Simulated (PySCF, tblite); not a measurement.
# C3H9O2+, a complex of two parts: infrared bands, NMR shifts, interaction energy, spin-spin couplings, core binding energies and electronic excitations, part 2 of 4

tblite 0.8.0 and PySCF 2.14.0. Atoms count from 0, parts from 1. The steps go on from the part before.

### 5 Counterpoise and decomposition: PBE0-D3(BJ)/def2-TZVP

Job settings and geometry (Å):

```
{"job": {"kind": "inter", "xc": "PBE0", "basis": "def2-TZVP", "disp": "d3bj", "pairs": false}, "charge": 1, "multiplicity": 1, "parts": [{"atoms": "0-6", "charge": 1, "multiplicity": 1}, {"atoms": "7-13", "charge": 0, "multiplicity": 1}]}
C     -0.171688    -0.118064    -0.203802
O      0.931100    -0.066313     0.725692
H      0.135993    -0.747179    -1.035408
H     -1.063520    -0.531147     0.266433
H     -0.377099     0.884577    -0.573590
H      0.696654     0.532558     1.452486
H      1.224131    -1.220653     1.155627
C      2.847723    -2.503099     2.031024
C      2.404584    -3.094793     0.771431
O      1.507747    -2.328816     1.573965
H      3.465608    -1.614536     2.024231
H      2.933127    -3.127322     2.911154
H      2.166357    -4.149928     0.733308
H      2.695700    -2.645439    -0.169051
```

With the program's defaults for keys left out, this is: PBE0-D3(BJ)/def2-TZVP interaction energy, counterpoise and uncorrected, gas phase.

What it wrote:

```text
part 1, own basis, geometry of the cluster
coarse grid: 5272 points
cycle   1  E = -115.8699560108  dE =  3.186e-01  |g| = 3.221e-01  |ddm| = 1.540e+00
cycle   2  E = -115.8752212827  dE = -5.265e-03  |g| = 3.348e-01  |ddm| = 3.650e-01
cycle   3  E = -115.8930154402  dE = -1.779e-02  |g| = 9.123e-02  |ddm| = 1.712e-01
cycle   4  E = -115.8945060788  dE = -1.491e-03  |g| = 8.746e-03  |ddm| = 4.072e-02
cycle   5  E = -115.8945205178  dE = -1.444e-05  |g| = 2.293e-03  |ddm| = 5.834e-03
cycle   6  E = -115.8945216212  dE = -1.103e-06  |g| = 7.615e-04  |ddm| = 1.635e-03
final grid: 49280 points
cycle   7  E = -115.8927661191  dE = -2.777e-05  |g| = 9.109e-03  |ddm| = 1.846e-02
cycle   8  E = -115.8927525753  dE =  1.354e-05  |g| = 1.283e-02  |ddm| = 8.645e-03
cycle   9  E = -115.8927809490  dE = -2.837e-05  |g| = 1.217e-03  |ddm| = 5.128e-03
cycle  10  E = -115.8927812470  dE = -2.980e-07  |g| = 1.331e-04  |ddm| = 6.553e-04
cycle  11  E = -115.8927812510  dE = -3.973e-09  |g| = 1.521e-05  |ddm| = 7.900e-05
cycle  12  E = -115.8927812510  dE = -4.655e-11  |g| = 2.490e-06  |ddm| = 1.076e-05
converged SCF energy = -115.8927812510

part 2, own basis, geometry of the cluster
coarse grid: 5744 points
cycle   1  E = -153.6244199423  dE =  3.927e-01  |g| = 5.291e-01  |ddm| = 1.828e+00
cycle   2  E = -153.5127600135  dE =  1.117e-01  |g| = 9.438e-01  |ddm| = 9.949e-01
cycle   3  E = -153.6781690606  dE = -1.654e-01  |g| = 5.309e-02  |ddm| = 6.567e-01
cycle   4  E = -153.6786397927  dE = -4.707e-04  |g| = 2.335e-02  |ddm| = 4.628e-02
cycle   5  E = -153.6787624591  dE = -1.227e-04  |g| = 5.339e-03  |ddm| = 1.775e-02
cycle   6  E = -153.6787680101  dE = -5.551e-06  |g| = 2.271e-04  |ddm| = 3.813e-03
final grid: 55112 points
cycle   7  E = -153.6741712885  dE = -2.582e-05  |g| = 9.797e-03  |ddm| = 3.105e-02
cycle   8  E = -153.6741422191  dE =  2.907e-05  |g| = 1.608e-02  |ddm| = 1.111e-02
cycle   9  E = -153.6741881012  dE = -4.588e-05  |g| = 1.405e-03  |ddm| = 7.767e-03
cycle  10  E = -153.6741885156  dE = -4.144e-07  |g| = 1.604e-04  |ddm| = 1.087e-03
cycle  11  E = -153.6741885212  dE = -5.636e-09  |g| = 2.341e-05  |ddm| = 1.202e-04
cycle  12  E = -153.6741885213  dE = -1.130e-10  |g| = 3.472e-06  |ddm| = 2.229e-05
converged SCF energy = -153.6741885213

part 1, own basis, relaxed alone
coarse grid: 5272 points
cycle   1  E = -115.9201540065  dE =  3.958e-01  |g| = 3.036e-01  |ddm| = 1.548e+00
cycle   2  E = -115.9297980607  dE = -9.644e-03  |g| = 2.390e-01  |ddm| = 2.937e-01
cycle   3  E = -115.9376767963  dE = -7.879e-03  |g| = 7.708e-02  |ddm| = 1.192e-01
cycle   4  E = -115.9386945208  dE = -1.018e-03  |g| = 7.459e-03  |ddm| = 3.354e-02
cycle   5  E = -115.9387050447  dE = -1.052e-05  |g| = 7.385e-04  |ddm| = 4.378e-03
cycle   6  E = -115.9387051742  dE = -1.295e-07  |g| = 1.405e-04  |ddm| = 6.675e-04
final grid: 49280 points
cycle   7  E = -115.9341422102  dE = -3.664e-05  |g| = 6.205e-03  |ddm| = 1.868e-02
cycle   8  E = -115.9341397233  dE =  2.487e-06  |g| = 7.279e-03  |ddm| = 5.846e-03
cycle   9  E = -115.9341497234  dE = -1.000e-05  |g| = 7.580e-04  |ddm| = 3.195e-03
cycle  10  E = -115.9341498163  dE = -9.290e-08  |g| = 1.795e-04  |ddm| = 3.992e-04
cycle  11  E = -115.9341498226  dE = -6.307e-09  |g| = 2.013e-05  |ddm| = 9.153e-05
cycle  12  E = -115.9341498226  dE = -7.077e-11  |g| = 1.909e-06  |ddm| = 1.155e-05
converged SCF energy = -115.9341498226

part 2, own basis, relaxed alone
coarse grid: 5744 points
cycle   1  E = -153.6271447896  dE =  4.601e-01  |g| = 5.165e-01  |ddm| = 1.842e+00
cycle   2  E = -153.5364438105  dE =  9.070e-02  |g| = 8.793e-01  |ddm| = 9.546e-01
cycle   3  E = -153.6777662208  dE = -1.413e-01  |g| = 5.065e-02  |ddm| = 6.226e-01
cycle   4  E = -153.6781869651  dE = -4.207e-04  |g| = 2.142e-02  |ddm| = 4.236e-02
cycle   5  E = -153.6782888882  dE = -1.019e-04  |g| = 5.218e-03  |ddm| = 1.635e-02
cycle   6  E = -153.6782942495  dE = -5.361e-06  |g| = 2.209e-04  |ddm| = 3.746e-03
final grid: 55112 points
cycle   7  E = -153.6739507712  dE = -2.490e-05  |g| = 9.266e-03  |ddm| = 3.236e-02
cycle   8  E = -153.6739295593  dE =  2.121e-05  |g| = 1.434e-02  |ddm| = 1.019e-02
cycle   9  E = -153.6739656120  dE = -3.605e-05  |g| = 1.322e-03  |ddm| = 6.891e-03
cycle  10  E = -153.6739659736  dE = -3.616e-07  |g| = 1.521e-04  |ddm| = 1.009e-03
cycle  11  E = -153.6739659786  dE = -5.003e-09  |g| = 2.216e-05  |ddm| = 1.177e-04
cycle  12  E = -153.6739659787  dE = -1.052e-10  |g| = 4.711e-06  |ddm| = 2.332e-05
converged SCF energy = -153.6739659787

cluster
final grid: 104392 points
cycle   1  E = -269.6524411884  dE = -1.065e-01  |g| = 1.909e-01  |ddm| = 8.884e-01
cycle   2  E = -269.6510299024  dE =  1.411e-03  |g| = 2.375e-01  |ddm| = 3.167e-01
cycle   3  E = -269.6615986063  dE = -1.057e-02  |g| = 5.396e-02  |ddm| = 1.391e-01
cycle   4  E = -269.6620548266  dE = -4.562e-04  |g| = 1.119e-02  |ddm| = 3.114e-02
cycle   5  E = -269.6620717629  dE = -1.694e-05  |g| = 6.786e-03  |ddm| = 1.002e-02
cycle   6  E = -269.6620797504  dE = -7.987e-06  |g| = 1.289e-03  |ddm| = 3.740e-03
cycle   7  E = -269.6620800433  dE = -2.930e-07  |g| = 3.111e-04  |ddm| = 8.224e-04
cycle   8  E = -269.6620800643  dE = -2.096e-08  |g| = 3.739e-05  |ddm| = 2.028e-04
cycle   9  E = -269.6620800646  dE = -3.284e-10  |g| = 7.416e-06  |ddm| = 3.620e-05
converged SCF energy = -269.6620800646

part 1 in the basis of the cluster
final grid: 104392 points
cycle   1  E = -115.8930953100  dE = -3.159e-04  |g| = 1.597e-03  |ddm| = 1.561e-01
cycle   2  E = -115.8930960164  dE = -7.065e-07  |g| = 1.081e-03  |ddm| = 7.455e-03
cycle   3  E = -115.8930961452  dE = -1.288e-07  |g| = 7.030e-04  |ddm| = 8.554e-04
cycle   4  E = -115.8930962280  dE = -8.285e-08  |g| = 6.850e-05  |ddm| = 3.180e-04
cycle   5  E = -115.8930962290  dE = -9.944e-10  |g| = 1.382e-05  |ddm| = 4.356e-05
converged SCF energy = -115.8930962290

part 2 in the basis of the cluster
final grid: 104392 points
cycle   1  E = -153.6747197185  dE = -5.313e-04  |g| = 3.782e-03  |ddm| = 2.540e-01
cycle   2  E = -153.6747215325  dE = -1.814e-06  |g| = 5.088e-03  |ddm| = 1.637e-02
cycle   3  E = -153.6747260440  dE = -4.511e-06  |g| = 9.346e-04  |ddm| = 3.496e-03
cycle   4  E = -153.6747261968  dE = -1.528e-07  |g| = 3.247e-04  |ddm| = 1.038e-03
cycle   5  E = -153.6747262217  dE = -2.492e-08  |g| = 2.466e-05  |ddm| = 2.457e-04
cycle   6  E = -153.6747262218  dE = -1.482e-10  |g| = 5.982e-06  |ddm| = 2.857e-05
converged SCF energy = -153.6747262218

Interaction energy (kcal/mol)
  counterpoise      -60.396
  uncorrected       -60.932
  dispersion part    -1.248
  deformation        25.769
  binding           -34.627

Decomposition of the uncorrected value (kcal/mol)
  electrostatic     -41.869
  Pauli              55.072
  orbital           -72.887
  dispersion         -1.248

Charge of each part in the cluster: 0.784 0.216
```

It took 45 s on 1 thread of Intel Xeon Platinum 8259CL at 2.50GHz, shared host; peak memory 0.63 GiB.

Contacts at this geometry (a selection, picked against the atoms' radii; other short pairs can be missing):

| atoms | distance (Å) | kind (by distance and angle) | angle (°) |
| --- | --- | --- | --- |
| H6···O9 | 1.22 | hydrogen bond | 180 |

The decomposition goes in steps from the parts' own densities: electrostatics between them unchanged, then the rise on making their orbitals orthogonal (called Pauli here; it holds the exchange-correlation between the parts too, so it can be small or negative at long range), then orbital relaxation, then the dispersion term. Charges of the parts share the cluster's density out in proportion to the parts' own densities.

The SCF energies in the log hold no dispersion term; the tabulated energies do.

The parts:

```csv
part,SMILES,deformation (kcal/mol),HOMO alone (eV),charge in the cluster (e)
1,C[OH2+],25.91,-17.25,0.784
2,C1CO1,-0.14,-7.93,0.216
```

A deformation below zero shows that the part was relaxed at another level.

At this geometry H6 is shared between O1 (1.27 Å) and O9 (1.22 Å): a shared proton, so the energy depends on which part it is counted to.

### 6 Indirect couplings: B3LYP/pcJ-1

Same as in step 5 but for these lines:

```diff
@@ -1,2 +1,2 @@
-{"job": {"kind": "inter", "xc": "PBE0", "basis": "def2-TZVP", "disp": "d3bj", "pairs": false}, "charge": 1, "multiplicity": 1, "parts": [{"atoms": "0-6", "charge": 1, "multiplicity": 1}, {"atoms": "7-13", "charge": 0, "multiplicity": 1}]}
+{"job": {"kind": "j", "xc": "B3LYP", "basis": "pcJ-1"}, "charge": 1, "multiplicity": 1, "parts": [{"atoms": "0-6", "charge": 1, "multiplicity": 1}, {"atoms": "7-13", "charge": 0, "multiplicity": 1}]}
 C     -0.171688    -0.118064    -0.203802
```

Level: B3LYP/pcJ-1 indirect spin-spin coupling, non-relativistic, gas phase.

What it wrote:

```text
coarse grid: 11016 points
cycle   1  E = -269.7669278576  dE =  7.400e-01  |g| = 5.652e-01  |ddm| = 2.602e+00
cycle   2  E = -269.7321319021  dE =  3.480e-02  |g| = 7.285e-01  |ddm| = 6.082e-01
cycle   3  E = -269.8152593292  dE = -8.313e-02  |g| = 1.028e-01  |ddm| = 3.873e-01
cycle   4  E = -269.8170979759  dE = -1.839e-03  |g| = 2.942e-02  |ddm| = 6.903e-02
cycle   5  E = -269.8172216583  dE = -1.237e-04  |g| = 1.452e-02  |ddm| = 2.105e-02
cycle   6  E = -269.8172542331  dE = -3.257e-05  |g| = 2.693e-03  |ddm| = 7.663e-03
cycle   7  E = -269.8172556361  dE = -1.403e-06  |g| = 4.612e-04  |ddm| = 1.680e-03
final grid: 104392 points
cycle   8  E = -269.8790751050  dE = -1.538e-04  |g| = 8.250e-03  |ddm| = 1.562e-02
cycle   9  E = -269.8790650508  dE =  1.005e-05  |g| = 1.101e-02  |ddm| = 9.097e-03
cycle  10  E = -269.8790871136  dE = -2.206e-05  |g| = 1.607e-03  |ddm| = 5.568e-03
cycle  11  E = -269.8790875122  dE = -3.985e-07  |g| = 6.557e-04  |ddm| = 1.234e-03
cycle  12  E = -269.8790875858  dE = -7.360e-08  |g| = 1.756e-04  |ddm| = 3.635e-04
cycle  13  E = -269.8790875907  dE = -4.931e-09  |g| = 2.815e-05  |ddm| = 9.486e-05
cycle  14  E = -269.8790875908  dE = -1.410e-10  |g| = 3.699e-06  |ddm| = 1.895e-05
converged SCF energy = -269.8790875908

Indirect spin-spin couplings (Hz)
  i      j    bonds     total        FC       PSO       DSO        SD
  0 C    1 O    1     12.227    17.636    -2.948    -0.080    -2.380
  0 C    2 H    1    156.318   155.456    -0.022     0.625     0.259
  0 C    3 H    1    156.193   155.281     0.029     0.615     0.268
  0 C    4 H    1    159.688   158.847    -0.038     0.591     0.288
  0 C    5 H    2     -1.982    -2.310     0.964    -0.639     0.002
  0 C    6 H    2     -0.916    -0.966     0.186    -0.039    -0.098
  0 C    9 O   99      0.425     0.446    -0.031    -0.003     0.013
  1 O    2 H    2    -10.524    -9.934    -0.836     0.133     0.113
  1 O    3 H    2     -0.943    -0.731    -0.625     0.212     0.201
  1 O    4 H    2     -4.462    -4.094    -0.734     0.189     0.178
  1 O    5 H    1    -92.487   -83.256    -8.971    -0.293     0.033
  1 O    6 H    1    -22.330   -22.155     0.407    -0.664     0.082
  1 O    7 C   99      0.257     0.287    -0.060     0.007     0.022
  1 O    8 C   99      0.304     0.321    -0.050     0.008     0.026
  1 O    9 O   99     17.202    17.179    -0.586     0.020     0.588
  1 O   10 H   99     -0.259    -0.289     0.097    -0.083     0.015
  1 O   11 H   99     -0.783    -0.780    -0.137     0.142    -0.009
  1 O   12 H   99     -0.860    -0.859    -0.140     0.148    -0.009
  1 O   13 H   99     -0.301    -0.338     0.105    -0.077     0.009
  2 H    3 H    2    -12.012   -11.958     2.813    -2.867         -
  2 H    4 H    2    -15.299   -15.220     2.769    -2.848         -
  2 H    5 H    3     14.766    14.868     4.426    -4.528         -
  2 H    6 H    3      0.633     0.707    -0.656     0.582         -
  3 H    5 H    3      0.429     0.720     0.919    -1.211         -
  3 H    6 H    3      0.385     0.500    -0.484     0.368         -
  3 H    9 O   99      0.270     0.225     0.100    -0.061     0.007
  4 H    5 H    3      1.789     2.019     0.756    -0.986         -
  4 H    6 H    3      6.825     6.842     2.371    -2.388         -
  4 H    9 O   99     -1.022    -1.020    -0.125     0.145    -0.022
  5 H    6 H    2     -1.843    -1.622     2.149    -2.370         -
  5 H    9 O   99      1.030     0.983     0.016     0.079    -0.048
  5 H   12 H   99     -0.187    -0.064     1.540    -1.663         -
  5 H   13 H   99     -0.168    -0.034     1.339    -1.473         -
  6 H    7 C   99     -1.065    -1.214     0.413    -0.202    -0.062
  6 H    8 C   99     -1.123    -1.273     0.411    -0.199    -0.062
  6 H    9 O   99    -26.125   -25.343    -0.001    -0.721    -0.059
  6 H   10 H   99      3.999     4.009    -0.851     0.840         -
  6 H   11 H   99      3.654     3.645     2.386    -2.377         -
  6 H   12 H   99      3.549     3.539     2.381    -2.372         -
  6 H   13 H   99      3.910     3.917    -0.864     0.856         -
  7 C    8 C    1     29.922    31.224    -0.844     0.177    -0.635
  7 C    9 O    1     21.974    24.433    -1.663    -0.092    -0.704
  7 C   10 H    1    188.124   187.244    -0.379     0.844     0.415
  7 C   11 H    1    197.493   196.663    -0.449     0.817     0.461
  7 C   12 H    2     -2.384    -2.221     0.421    -0.444    -0.140
  7 C   13 H    2     -2.106    -1.952     0.407    -0.432    -0.129
  8 C    9 O    1     22.012    24.505    -1.690    -0.092    -0.711
  8 C   10 H    2     -2.112    -1.956     0.410    -0.435    -0.130
  8 C   11 H    2     -2.348    -2.185     0.419    -0.443    -0.139
  8 C   12 H    1    197.349   196.516    -0.449     0.822     0.460
  8 C   13 H    1    187.760   186.870    -0.375     0.853     0.411
  9 O   10 H    2     -1.560    -1.045    -0.881     0.228     0.137
  9 O   11 H    2     -8.698    -8.258    -0.856     0.200     0.216
  9 O   12 H    2     -8.646    -8.203    -0.859     0.199     0.217
  9 O   13 H    2     -1.586    -1.071    -0.881     0.226     0.139

== part 1 alone, relaxed ==
coarse grid: 5272 points
cycle   1  E = -115.9851216588  dE =  3.833e-01  |g| = 3.371e-01  |ddm| = 1.649e+00
cycle   2  E = -115.9894593561  dE = -4.338e-03  |g| = 3.237e-01  |ddm| = 3.315e-01
cycle   3  E = -116.0040573273  dE = -1.460e-02  |g| = 8.472e-02  |ddm| = 1.527e-01
cycle   4  E = -116.0052673913  dE = -1.210e-03  |g| = 6.588e-03  |ddm| = 3.971e-02
cycle   5  E = -116.0052743441  dE = -6.953e-06  |g| = 2.254e-03  |ddm| = 4.668e-03
final grid: 49280 points
cycle   6  E = -116.0287428583  dE = -6.925e-05  |g| = 2.776e-03  |ddm| = 7.831e-03
cycle   7  E = -116.0287427318  dE =  1.265e-07  |g| = 2.392e-03  |ddm| = 2.365e-03
cycle   8  E = -116.0287438671  dE = -1.135e-06  |g| = 6.184e-04  |ddm| = 1.411e-03
cycle   9  E = -116.0287439217  dE = -5.456e-08  |g| = 2.417e-04  |ddm| = 2.937e-04
cycle  10  E = -116.0287439318  dE = -1.007e-08  |g| = 2.105e-05  |ddm| = 1.166e-04
cycle  11  E = -116.0287439318  dE = -7.211e-11  |g| = 2.291e-06  |ddm| = 1.051e-05
converged SCF energy = -116.0287439318

Indirect spin-spin couplings (Hz)
  i      j    bonds     total        FC       PSO       DSO        SD
  0 C    1 O    1     12.825    18.470    -3.179    -0.067    -2.398
  0 C    2 H    1    166.628   166.075    -0.293     0.494     0.352
  0 C    3 H    1    166.606   165.980    -0.218     0.498     0.346
  0 C    4 H    1    166.548   165.994    -0.292     0.494     0.352
  0 C    5 H    2     -1.414    -1.709     1.038    -0.726    -0.017
  0 C    6 H    2     -1.407    -1.702     1.040    -0.727    -0.017
  1 O    2 H    2     -8.667    -8.309    -0.684     0.189     0.137
  1 O    3 H    2      0.636     0.676    -0.513     0.263     0.210
  1 O    4 H    2     -8.671    -8.312    -0.685     0.189     0.137
  1 O    5 H    1   -107.825  -101.430    -6.486    -0.187     0.279
  1 O    6 H    1   -107.871  -101.479    -6.484    -0.187     0.279
  2 H    3 H    2    -11.956   -12.189     3.070    -3.182     0.344
  2 H    4 H    2    -16.417   -16.648     2.927    -3.061     0.366
  2 H    5 H    3     13.943    14.046     4.489    -4.629     0.038
  2 H    6 H    3      1.266     1.463     0.976    -1.237     0.064
  3 H    5 H    3      0.030     0.352     1.158    -1.515     0.033
  3 H    6 H    3      0.036     0.359     1.161    -1.517     0.033
  4 H    5 H    3      1.274     1.470     0.971    -1.232     0.065
  4 H    6 H    3     13.976    14.078     4.489    -4.629     0.038
  5 H    6 H    2     -4.653    -5.074     7.187    -7.261     0.495

== part 2 alone, relaxed ==
coarse grid: 5744 points
cycle   1  E = -153.7010394495  dE =  4.362e-01  |g| = 5.663e-01  |ddm| = 2.010e+00
cycle   2  E = -153.5868252047  dE =  1.142e-01  |g| = 9.810e-01  |ddm| = 1.068e+00
cycle   3  E = -153.7588971557  dE = -1.721e-01  |g| = 6.594e-02  |ddm| = 7.108e-01
cycle   4  E = -153.7595870099  dE = -6.899e-04  |g| = 2.933e-02  |ddm| = 5.114e-02
cycle   5  E = -153.7597790926  dE = -1.921e-04  |g| = 6.074e-03  |ddm| = 2.201e-02
cycle   6  E = -153.7597860431  dE = -6.950e-06  |g| = 2.036e-04  |ddm| = 3.901e-03
final grid: 55112 points
cycle   7  E = -153.7941066992  dE = -7.865e-05  |g| = 5.361e-03  |ddm| = 9.866e-03
cycle   8  E = -153.7941018319  dE =  4.867e-06  |g| = 7.297e-03  |ddm| = 6.309e-03
cycle   9  E = -153.7941116133  dE = -9.781e-06  |g| = 1.156e-03  |ddm| = 3.889e-03
cycle  10  E = -153.7941118180  dE = -2.047e-07  |g| = 4.587e-04  |ddm| = 1.029e-03
cycle  11  E = -153.7941118590  dE = -4.100e-08  |g| = 2.109e-05  |ddm| = 3.037e-04
cycle  12  E = -153.7941118590  dE = -8.592e-11  |g| = 5.762e-06  |ddm| = 1.955e-05
converged SCF energy = -153.7941118590

Indirect spin-spin couplings (Hz)
  i      j    bonds     total        FC       PSO       DSO        SD
  0 C    1 C    1     27.047    28.012    -0.518     0.171    -0.617
  0 C    2 O    1     28.201    28.061     0.349    -0.075    -0.134
  0 C    3 H    1    180.267   179.025     0.036     0.873     0.332
  0 C    4 H    1    180.234   178.992     0.036     0.873     0.332
  0 C    5 H    2     -1.839    -1.748     0.536    -0.464    -0.163
  0 C    6 H    2     -1.831    -1.741     0.538    -0.466    -0.162
  1 C    2 O    1     28.218    28.073     0.351    -0.075    -0.132
  1 C    3 H    2     -1.828    -1.738     0.538    -0.466    -0.162
  1 C    4 H    2     -1.824    -1.733     0.537    -0.465    -0.163
  1 C    5 H    1    180.196   178.953     0.037     0.873     0.332
  1 C    6 H    1    180.338   179.097     0.036     0.873     0.333
  2 O    3 H    2     -6.272    -5.631    -1.087     0.278     0.168
  2 O    4 H    2     -6.268    -5.626    -1.088     0.278     0.168
  2 O    5 H    2     -6.268    -5.626    -1.089     0.278     0.169
  2 O    6 H    2     -6.274    -5.633    -1.087     0.278     0.167
```

It took 52 s on 1 thread of Intel Xeon Platinum 8259CL at 2.50GHz, shared host; peak memory 0.91 GiB.

Couplings of 1 Hz or more, nine at most for each number of bonds (isotopes 13C, 1H, 17O):

```
  pair  bonds  J (Hz)  Fermi contact (Hz)  dihedral (°)
C7–H11      1   197.5               196.7             –
C8–H12      1   197.3               196.5             –
C7–H10      1   188.1               187.2             –
C8–H13      1   187.8               186.9             –
 C0–H4      1   159.7               158.8             –
 C0–H2      1   156.3               155.5             –
 C0–H3      1   156.2               155.3             –
 O1–H5      1   -92.5               -83.3             –
 C7–C8      1    29.9                31.2             –
 H2–H4      2   -15.3               -15.2             –
 H2–H3      2   -12.0               -12.0             –
 O1–H2      2   -10.5                -9.9             –
O9–H11      2    -8.7                -8.3             –
O9–H12      2    -8.6                -8.2             –
 O1–H4      2    -4.5                -4.1             –
C7–H12      2    -2.4                -2.2             –
C8–H11      2    -2.3                -2.2             –
C8–H10      2    -2.1                -2.0             –
 H2–H5      3    14.8                14.9           177
 H4–H6      3     6.8                 6.8          -178
 H4–H5      3     1.8                 2.0            59
```

The spin-dipole term was solved for some atoms only; pairs without it lack that part.

Quadrupole couplings from the field gradients of the same density:

```
atom  isotope  eQq/h (MHz)     η
  O1      17O         10.5  0.59
  O9      17O        9.709  0.50
```

What binding changes (parts relaxed alone, same level, their own basis):

| pair | alone (Hz) | in the cluster | change (Hz) |
| --- | --- | --- | --- |
| O1–H6 | -107.9 | -22.3 | +85.5 |
| C7–H11 | 180.2 | 197.5 | +17.3 |
| C8–H12 | 180.2 | 197.3 | +17.2 |
| O1–H5 | -107.8 | -92.5 | +15.3 |
| C0–H3 | 166.6 | 156.2 | -10.4 |
| C0–H2 | 166.6 | 156.3 | -10.3 |

[end of part 2 of 4]
